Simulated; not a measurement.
**Nudged elastic band run: C2H6O**

Input file:

```yaml
crystal:
  periodic: [false, false, false]
  atoms:
    - { symbol: C, position_ang: [-0.539175, 0.573536, -0.471377] }
    - { symbol: C, position_ang: [0.315824, -0.602276, -0.005294] }
    - { symbol: O, position_ang: [1.224954, -0.258847, 1.025656] }
    - { symbol: H, position_ang: [-1.194507, 0.28846, -1.320759] }
    - { symbol: H, position_ang: [0.102595, 1.41947, -0.791319] }
    - { symbol: H, position_ang: [-1.198556, 0.937328, 0.346587] }
    - { symbol: H, position_ang: [0.939562, -0.971507, -0.847526] }
    - { symbol: H, position_ang: [-0.346789, -1.456498, 0.288148] }
    - { symbol: H, position_ang: [0.696103, 0.070345, 1.775874] }
magnetization:
  spin_polarized: true
basis:
  gaussian: { orbitals: def2-SVP }
hamiltonian:
  xc: pbe
  dispersion: d4
neb:
  order_check: false
  images: 9
  f_tol: 0.03
  max_iterations: 60
  final_atoms:
    - { symbol: C, position_ang: [-0.58065948, 0.558842, -0.44358351] }
    - { symbol: C, position_ang: [0.22084839, -0.63634403, 0.06533871] }
    - { symbol: O, position_ang: [0.77887327, -0.43338673, 1.35217673] }
    - { symbol: H, position_ang: [-1.05242691, 0.33978446, -1.42358396] }
    - { symbol: H, position_ang: [0.06980776, 1.44878003, -0.58329453] }
    - { symbol: H, position_ang: [-1.37811332, 0.83061034, 0.27709658] }
    - { symbol: H, position_ang: [1.00011932, -0.91348195, -0.68955752] }
    - { symbol: H, position_ang: [-0.44481463, -1.52057337, 0.16127428] }
    - { symbol: H, position_ang: [1.38637661, 0.32578026, 1.28412322] }
  initial_path:
    images:
      - { positions_ang: [[-0.539175, 0.573536, -0.471377], [0.315824, -0.602276, -0.005294], [1.224954, -0.258847, 1.025656], [-1.194507, 0.28846, -1.320759], [0.102595, 1.41947, -0.791319], [-1.198556, 0.937328, 0.346587], [0.939562, -0.971507, -0.847526], [-0.346789, -1.456498, 0.288148], [0.696103, 0.070345, 1.775874]] }
      - { positions_ang: [[-0.55546704, 0.57878321, -0.47461305], [0.2891422, -0.61081428, -0.02929183], [1.21785543, -0.28437746, 0.98556806], [-1.2255003, 0.30312811, -1.30808964], [0.09061923, 1.41113256, -0.80468606], [-1.18864285, 0.94597249, 0.35441566], [1.03484553, -0.95110688, -0.74348125], [-0.37640781, -1.45136499, 0.27883806], [0.7135666, 0.05865825, 1.74133005]] }
      - { positions_ang: [[-0.57175907, 0.58403041, -0.4778491], [0.2624604, -0.61935256, -0.05328965], [1.21075686, -0.30990793, 0.94548012], [-1.2564936, 0.31779623, -1.29542029], [0.07864346, 1.40279512, -0.81805312], [-1.1787297, 0.95461698, 0.36224432], [1.13012907, -0.93070676, -0.63943649], [-0.40602662, -1.44623198, 0.26952812], [0.73103021, 0.0469715, 1.70678609]] }
      - { positions_ang: [[-0.58805111, 0.58927762, -0.48108516], [0.2357786, -0.62789084, -0.07728748], [1.20365829, -0.33543839, 0.90539218], [-1.28748689, 0.33246434, -1.28275093], [0.06666769, 1.39445768, -0.83142018], [-1.16881656, 0.96326146, 0.37007299], [1.2254126, -0.91030664, -0.53539174], [-0.43564543, -1.44109897, 0.26021819], [0.74849381, 0.03528475, 1.67224214]] }
      - { positions_ang: [[-0.60434314, 0.59452482, -0.48432121], [0.20909679, -0.63642913, -0.10128531], [1.19655971, -0.36096886, 0.86530424], [-1.31848019, 0.34713245, -1.27008157], [0.05469192, 1.38612023, -0.84478724], [-1.15890341, 0.97190595, 0.37790165], [1.32069614, -0.88990652, -0.43134698], [-0.46526424, -1.43596596, 0.25090825], [0.76595742, 0.023598, 1.63769818]] }
      - { positions_ang: [[-0.62063518, 0.59977203, -0.48755726], [0.18241499, -0.64496741, -0.12528313], [1.18946114, -0.38649932, 0.8252163], [-1.34947349, 0.36180057, -1.25741222], [0.04271615, 1.37778279, -0.85815431], [-1.14899026, 0.98055044, 0.38573031], [1.41597967, -0.8695064, -0.32730223], [-0.49488305, -1.43083295, 0.24159831], [0.78342102, 0.01191125, 1.60315423]] }
      - { positions_ang: [[-0.61264004, 0.59158602, -0.47876251], [0.19010167, -0.64324273, -0.08715876], [1.10734357, -0.3958768, 0.93060838], [-1.29006418, 0.35739734, -1.29064657], [0.04813447, 1.39198224, -0.80318235], [-1.19481487, 0.95056242, 0.36400357], [1.3328076, -0.87830151, -0.39975329], [-0.48486937, -1.44878103, 0.2255335], [0.90401214, 0.07468505, 1.53934803]] }
      - { positions_ang: [[-0.6046449, 0.58340002, -0.46996776], [0.19778835, -0.64151806, -0.0490344], [1.02522599, -0.40525428, 1.03600047], [-1.23065486, 0.35299412, -1.32388091], [0.05355279, 1.40618169, -0.7482104], [-1.24063948, 0.9205744, 0.34227682], [1.24963553, -0.88709662, -0.47220434], [-0.47485568, -1.46672912, 0.2094687], [1.02460325, 0.13745885, 1.47554182]] }
      - { positions_ang: [[-0.59664976, 0.57521401, -0.46117301], [0.20547503, -0.63979338, -0.01091003], [0.94310842, -0.41463176, 1.14139256], [-1.17124554, 0.3485909, -1.35711526], [0.05897112, 1.42038114, -0.69323844], [-1.28646409, 0.89058638, 0.32055007], [1.16646346, -0.89589173, -0.5446554], [-0.464842, -1.4846772, 0.19340389], [1.14519437, 0.20023265, 1.41173562]] }
      - { positions_ang: [[-0.58865462, 0.56702801, -0.45237826], [0.21316171, -0.63806871, 0.02721434], [0.86099085, -0.42400924, 1.24678464], [-1.11183623, 0.34418768, -1.39034961], [0.06438944, 1.43458058, -0.63826649], [-1.33228871, 0.86059836, 0.29882333], [1.08329139, -0.90468684, -0.61710646], [-0.45482832, -1.50262529, 0.17733908], [1.26578549, 0.26300645, 1.34792942]] }
      - { positions_ang: [[-0.58065948, 0.558842, -0.44358351], [0.22084839, -0.63634403, 0.06533871], [0.77887327, -0.43338673, 1.35217673], [-1.05242691, 0.33978446, -1.42358396], [0.06980776, 1.44878003, -0.58329453], [-1.37811332, 0.83061034, 0.27709658], [1.00011932, -0.91348195, -0.68955752], [-0.44481463, -1.52057337, 0.16127428], [1.38637661, 0.32578026, 1.28412322]] }
```

Command:

```bash
$ dft run input.yaml --threads 2 --pin off --max-ram 3072MiB --backend cpu --events-out ev --progress --plain --runs-dir out
```

Output, in part (warnings, iteration lines, the closing report on the highest movable image, with atoms numbered from 0):

```
NEB end point (image 0): max|allowed force component| = 1.819e-2 eV/Å (the criterion of neb.relax_end_points is 1.000e-2)
NEB end point (image 10): max|allowed force component| = 1.185e-2 eV/Å (the criterion of neb.relax_end_points is 1.000e-2)
NEB iter   1: max|band force component| = 3.339e1 eV/Å  barrier→ = 5.2960 eV  barrier← = 5.2959 eV  Δτ_max = 0.1984 Å  (293 SCF iters)
NEB iter   2: max|band force component| = 4.475e0 eV/Å  barrier→ = 1.7877 eV  barrier← = 1.7876 eV  Δτ_max = 0.2000 Å  (265 SCF iters)
NEB iter   3: max|band force component| = 3.877e0 eV/Å  barrier→ = 0.7449 eV  barrier← = 0.7449 eV  Δτ_max = 0.1959 Å  (265 SCF iters)
NEB iter   4: max|band force component| = 1.556e0 eV/Å  barrier→ = 0.1775 eV  barrier← = 0.1775 eV  Δτ_max = 0.1960 Å  (251 SCF iters)
NEB iter   5: max|band force component| = 1.009e0 eV/Å  barrier→ = 0.0897 eV  barrier← = 0.0896 eV  Δτ_max = 0.1346 Å  (267 SCF iters)
NEB iter   6: max|band force component| = 8.578e-1 eV/Å  barrier→ = 0.0809 eV  barrier← = 0.0808 eV  Δτ_max = 0.0305 Å  (257 SCF iters)
NEB iter   7: max|band force component| = 7.675e-1 eV/Å  barrier→ = 0.0720 eV  barrier← = 0.0719 eV  Δτ_max = 0.0234 Å  (248 SCF iters)
NEB iter   8: max|band force component| = 1.688e-1 eV/Å  barrier→ = 0.0701 eV  barrier← = 0.0701 eV  CI = image 5  Δτ_max = 0.0089 Å  (261 SCF iters)
NEB iter   9: max|band force component| = 1.848e-2 eV/Å  barrier→ = 0.0701 eV  barrier← = 0.0700 eV  CI = image 5  Δτ_max = 0.0000 Å  (466 SCF iters)
Total energy: -4210.25822347 eV, -154.7241358969 hartree
Atom 0 at    -0.536703     0.548697    -0.412299 Å, force     0.005217    -0.004935    -0.000345 eV/Å
Atom 1 at     0.282736    -0.666265     0.001319 Å, force     0.000728     0.010190    -0.001738 eV/Å
Atom 2 at     1.059061    -0.452166     1.170884 Å, force     0.005899     0.001309     0.008551 eV/Å
Atom 3 at    -1.126253     0.349157    -1.330030 Å, force    -0.002021     0.000530     0.001048 eV/Å
Atom 4 at     0.121885     1.419244    -0.619690 Å, force    -0.000437    -0.001725    -0.000221 eV/Å
Atom 5 at    -1.250227     0.837994     0.388613 Å, force    -0.001902     0.000988     0.002240 eV/Å
Atom 6 at     0.958703    -0.959327    -0.837528 Å, force     0.000409    -0.003906    -0.003283 eV/Å
Atom 7 at    -0.399239    -1.534642     0.167534 Å, force    -0.002980     0.000174    -0.002233 eV/Å
Atom 8 at     0.890049     0.457320     1.471186 Å, force    -0.004913    -0.002624    -0.004020 eV/Å
Dipole moment:    -0.213156     0.264757    -0.134137 e Å
```

It converged. A vibrational analysis at the climbing image gives one clearly imaginary mode, 353i cm⁻¹: a first-order saddle point.

Final band:

```tsv
image	path coordinate (Å)	energy (eV)
0	0.00	0.000
1	0.14	0.005
2	0.29	0.018
3	0.43	0.040
4	0.58	0.061
5	0.72	0.070
6	0.87	0.061
7	1.02	0.039
8	1.17	0.017
9	1.32	0.004
10	1.47	0.000
```

The run took 2 min on 2 threads of Arm Neoverse V1 (shared host), peak memory 0.17 GiB.
